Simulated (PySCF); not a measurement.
Caution: the restricted solution is unstable towards spin-unrestricted or complex orbitals, so a lower solution exists.

Cartesian coordinates (Å):
```xyz
2

O      0.7454     0.0000     0.0000
S     -0.7454     0.0000     0.0000
```
Charge 0, multiplicity 1.

Task: What LUMO, dipole moment, HOMO–LUMO gap, HOMO and total energy does PySCF 2.14.0 with B3LYP-D3(BJ)/def2-TZVP give?

Result: 
```json
{
  "LUMO": "-4.91 eV",
  "dipole_moment": "1.57 D",
  "HOMO–LUMO gap": "1.26 eV",
  "HOMO": "-6.17 eV",
  "total_energy": "-473.3845 Ha"
}
```
